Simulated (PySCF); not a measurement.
Structure with atom numbers: `[CH3:1][C:2]([CH3:3])=[S:4]`; H(Xn) means a hydrogen on atom n.

- PBE0-D3(BJ)/def2-TZVP geometry
- NMR shieldings at PBE0/pcSseg-2/GIAO
- code: PySCF
- non-relativistic Hamiltonian, single conformer, rapidly exchanging positions averaged, no solvent model

Chemical shifts δ = σref − σ; 13C (186.03 ppm), 1H (31.52 ppm) against TMS; CS2 for 33S (512.98 ppm), all at this level.

```json
{"atoms": "H(C1)/H(C3)", "nucleus": "1H", "count": "6", "δ (ppm)": "?"}
{"atoms": "C1/C3", "nucleus": "13C", "count": "2", "δ (ppm)": "44.6"}
{"atoms": "S4", "nucleus": "33S", "count": "1", "δ (ppm)": "?"}
{"atoms": "C2", "nucleus": "13C", "count": "1", "δ (ppm)": "278.7"}
```

Question: Fill in the missing shifts.

Answer: 
- H(C1)/H(C3): 3.01 ppm, hydrogen on a methyl carbon
- S4: 976 ppm, thione sulfur

Shifts are as computed. Against solution values, carbons near 30 ppm lie about +3 ppm off and those near 130 ppm about +9 ppm. Of 1211 compounds with measured shifts, 218 miss one by over three times the rms of a fit or turn the order of signals round; such compounds aren't used in these exercises.

Run time: the PBE0/pcSseg-2 NMR shielding run behind this (10 atoms in its input) needed 19 s of wall time on one thread of Arm Neoverse V2, with a peak memory of 1.1 GiB. The host was shared with other jobs.
